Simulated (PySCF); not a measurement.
An unknown is described by computed data only.

Formula: C4H11N.

| Item | Value |
| --- | --- |
| 1H NMR | chemical shifts (computed TMS as zero) by class: 1.14 (9 H), 0.62 (2 H) ppm [GIAO PBE0/pcSseg-1] |
| Rotational structure | rotational constants A, B, C: 4.633, 4.608, 4.508 GHz [GFN2-xTB] |
| Dipole | 1.20 D [PBE0/pcSseg-1] |
| NMR, other nuclei | isotropic shieldings of nuclei other than C and H, by class: 194 (1 N) ppm [GIAO PBE0/pcSseg-1] |
| 13C NMR | chemical shifts (computed TMS as zero) by class: 49.0 (1 C), 34.4 (3 C) ppm [GIAO PBE0/pcSseg-1] |

The electronic properties come from PySCF, for the isolated species, density fitting. Levels stand in brackets. Isolated species at its GFN2-xTB geometry, gas phase. NMR classes are plain means over equivalent atoms (diastereotopic ones count apart unless rotation or inversion swaps them), as if these changed places fast.

Task: Give a SMILES that accounts for the data.

Result: Numbering: `[CH3:1][C:2]([CH3:3])([CH3:4])[NH2:5]`. Its formula, C4H11N, gives 0 degrees of unsaturation, so no ring and no π bond. 4 carbons fall into 2 classes; from least to most shielded: sp3 carbon bound to nitrogen [C2] (49.0 ppm), methyl carbon [C1/C3/C4] (34.4 ppm, 3 C, up to 5.2 ppm apart in this geometry). Hydrogen classes from least to most shielded: 9 H on 3 methyl carbons, C1/C3/C4 (1.14 ppm), 2 H on a primary amine nitrogen, N5 (0.62 ppm). The other shieldings belong to: 194 ppm, primary amine nitrogen [N5]. The optimised geometry has point group Cs and is an asymmetric top. Structure: `CC(C)(C)N`. Computed isomers that give other values at the same levels: `CCCNC` (13C chemical shifts (computed TMS as zero) by class: 60.5 (1 C), 40.4 (1 C), 28.8 (1 C), 14.2 (1 C) ppm). The assignments are read from this structure; whether some other isomer fits the data as well wasn't checked.

Shape of the structure used: `[CH3:1][C:2]([CH3:3])([CH3:4])[NH2:5]`: H–N5–C2–C1 -59°, H–N5–C2–C1 60°.

Of two timed runs behind this (PBE0/pcSseg-1 NMR shielding; inputs of 16 atoms), the shorter took 9.5 s of wall time and the longer 14 s, on one thread of Intel Xeon at 2.3 GHz (where recorded). Some hosts were shared with other jobs.
